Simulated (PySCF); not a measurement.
**Computed spin Hamiltonian**

C₄H₇F₂ (doublet state).
Numbering: `[CH3:1][CH:2]([CH3:3])[C:4]([F:5])[F:6]` (hydrogens: H7, H8, H9 on C1; H10 on C2; H11, H12, H13 on C3)

Geometry (GFN2-xTB, Å), atoms numbered from 1 in this order:
```xyz
13
C4H7F2 angstrom
C     -1.0144   -0.8343    0.3200
C      0.0110    0.0134   -0.4601
C      1.4306   -0.2579    0.0365
C     -0.3063    1.4611   -0.3309
F     -0.2101    2.0345    0.8788
F     -1.4086    1.9233   -0.9444
H     -0.7908   -1.8895    0.1840
H     -2.0222   -0.6401   -0.0395
H     -0.9666   -0.5982    1.3804
H     -0.0655   -0.2326   -1.5244
H      1.5223    0.0210    1.0836
H      1.6624   -1.3147   -0.0630
H      2.1539    0.3145   -0.5386
```

The hyperfine couplings belong to this conformer and change with its torsions.

Theory: PySCF 2.14.0, UKS B3LYP, pcH-1 on C F H, non-relativistic, mean-field spin-orbit, GIAO. One conformer (not necessarily the lowest) at the GFN2-xTB geometry, without solvent, vibrations or thermal averaging. A GFN2-xTB geometry isn't a minimum of the functional, and hyperfine couplings can be far from their values at a DFT geometry. Stability of the SCF solution: not tested.

* g1, g2, g3: 2.00189, 2.00454, 2.00483
* g_iso: 2.00375
* Form of g: close to axial: the two nearest values differ by 10 % of g3 − g1
* ⟨S²⟩: 0.7523 (exact 0.7500)
* HOMO–LUMO gap, α and β orbitals: 6.77, 8.36 eV
* Basis functions: 220

Isotropic coupling and dipolar principal values T1 to T3, in MHz; ρ(0) is the spin density at the nucleus:

```csv
atom,isotope,a_iso,T1,T2,T3,Mulliken spin population,ρ(0) (bohr⁻³)
C1,13C,39.8,-5.3,-5.2,10.5,0.06,0.0354
C2,13C,21.1,-4.8,-4.5,9.3,-0.03,0.0187
C3,13C,12.1,-1.5,-1.4,2.8,0.00,0.0107
C4,13C,360.2,-81.7,-81.3,163.0,0.86,0.3204
F5,19F,238.2,-223.8,-198.4,422.2,0.06,0.0566
F6,19F,232.3,-223.6,-197.7,421.3,0.06,0.0552
H7,1H,14.8,-3.6,-0.9,4.6,0.01,0.0033
H8,1H,-3.1,-4.5,-1.4,5.8,0.00,-0.0007
H9,1H,-3.7,-4.4,-1.2,5.6,0.00,-0.0008
H10,1H,10.1,-6.9,-5.4,12.3,0.00,0.0023
H11,1H,-1.0,-3.2,-2.9,6.1,0.00,-0.0002
H12,1H,-1.4,-2.0,-1.6,3.6,0.00,-0.0003
H13,1H,-1.3,-4.4,-3.2,7.6,0.00,-0.0003
```

The largest Mulliken spin population is on C4 (+0.86). The angles at C4 add up to 345.5°, so it is pyramidal.

Under fast tumbling the dipolar parts average out, and these isotropic splittings remain: 2 × 19F (F5/F6, I = 1/2, 3 lines) with 8.39 mT and 1 × 1H (H10, I = 1/2, 2 lines) with 0.36 mT.

Means are taken over nuclei equivalent by connectivity, which assumes that they swap fast.

The 13C coupling of C4 (360.2 MHz) shows only in satellite lines or after enrichment, since that isotope makes up about 1.07 % of natural carbon.

The PySCF run behind this (13 atoms in its input) took 36 s of wall time on one thread of Arm Neoverse V1, with a peak memory of 0.86 GiB. The host was shared with other jobs.
